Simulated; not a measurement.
A nudged elastic band was laid between two geometries of CH5B + ClH (9 atoms, charge 0, multiplicity 1).

Method: RKS B3LYP-D4/def2-SVP.

- movable images: 7
- climbing image: yes
- spring: 5.0 eV/Å²
- optimiser: quadratic models (default)
- start path: through a guess of the saddle point
- force threshold: 0.05 eV/Å
- iteration limit: 60
- end points: relaxed

Image 0:

```xyz
9
Properties=species:S:1:pos:R:3
B -0.121 0.270 0.040
H -0.202 0.494 1.228
H 0.962 0.402 -0.480
C -1.413 0.079 -0.817
H -2.253 -0.393 -0.284
H -1.741 1.115 -1.052
H -1.256 -0.422 -1.785
Cl 0.424 -2.425 0.729
H 0.255 -2.043 1.950
```

Image 8:

```xyz
9
Properties=species:S:1:pos:R:3
B 0.090 -0.574 -0.778
H -0.284 0.029 3.005
H 1.051 0.073 -1.106
C -1.368 -0.071 -0.984
H -2.153 -0.784 -0.698
H -1.500 0.859 -0.397
H -1.513 0.234 -2.037
Cl 0.435 -2.135 -0.028
H -0.103 -0.555 2.552
```

Task: What changes between the two ends?

Result: Bonds broken: B1–H2, Cl8–H9. Bonds formed: B1–Cl8, H2–H9. CH5B + ClH becomes CH4BCl + H2.

Task: What energy profile does the band end with?

Result: The run converged. The highest image is number 4 of 0 to 8, 8.7 kcal/mol above the first end and 27.8 kcal/mol above the last; the last end lies 19.0 kcal/mol below the first. The profile has 2 maxima (images 2, 4) with wells between them (image 3): this band takes more than one step, which may be the mechanism or a detour left from its start path. A vibrational analysis at the climbing image gives one clearly imaginary mode, 770i cm⁻¹: a first-order saddle point. The orbitals stay closed-shell, which can raise the energy where a bond breaks towards radicals; this wasn't checked here.

```tsv
image	path coordinate (Å)	energy (kcal/mol)	B1–H2 (Å)	Cl8–H9 (Å)	B1–Cl8 (Å)
0	0.00	0.0	1.21	1.29	2.83
1	1.23	0.7	1.22	1.29	3.16
2	2.46	0.8	1.22	1.29	3.23
3	3.68	0.1	1.21	1.29	2.84
4	4.91	8.7	1.30	1.52	2.19
5	6.15	-15.9	2.32	2.60	1.79
6	7.38	-18.4	3.31	3.26	1.77
7	8.62	-18.9	3.40	3.21	1.77
8	9.86	-19.0	3.85	3.07	1.77
```

Task: What is the geometry of the highest image?

Result: 
```xyz
9
Properties=species:S:1:pos:R:3
B 0.005 -0.333 -0.042
H 0.241 0.437 0.974
H 1.044 -0.567 -0.594
C -1.367 -0.037 -0.742
H -1.618 -0.829 -1.467
H -2.211 0.071 -0.043
H -1.280 0.905 -1.314
Cl -0.232 -2.029 1.326
H 0.071 -0.541 1.431
```

The run took 3.6 min on 2 threads of Arm Neoverse V1, on a shared host, peak memory 0.17 GiB.
